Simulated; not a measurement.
Input file for the program: R-wB97X-V/def2-TZVPPD on H2S (SMILES S) with ghost functions, monomers drawn apart or pushed together. Files ending in .json are basis or fitting sets from the Basis Set Exchange.

Input:
```yaml
crystal:
  periodic: [false, false, false]
  atoms:
    - {symbol: S, position_ang: [0.49914149, -0.66804580, 0.15842331]}
    - {symbol: H, position_ang: [-0.80797423, -0.94139000, 0.29760072]}
    - {symbol: H, position_ang: [0.28396807, 0.65722103, 0.16768560]}
basis:
  gaussian:
    orbitals: def2-TZVPPD.json
    ghost_atoms:
      - {symbol: H, position_ang: [0.10145309, -0.09794492, 3.74221762]}
      - {symbol: H, position_ang: [-0.10814575, 0.10352870, 4.42850754]}
hamiltonian:
  xc: {name: wB97X-V}
scf: {lower_state_search: off}
```

The head of its log:

```
WARN dft: RAYON_NUM_THREADS=2 ignored (pool sized by the plan → 2); use --threads N
Functional definition: wB97X-V
these checks for a lower state are left out or cut short: stability, starts, cluster_reference, orbital_swaps, neighbouring_geometries, increment
integrals: 0.04 GiB planned
561 factors; their error is unknown
integrals: 0.07 GiB planned
163 factors; integrals over basis functions are off by at most 3.7e-5 eV
mean field: 0.38 GiB planned
mean field evaluation 1: about -10866.2941 eV, gradient 1.0e1 eV
mean field evaluation 2: about -10866.5978 eV, gradient 6.5e0 eV
```

### Question
What total energy does the run end on?

### Answer
-399.3436 hartree.
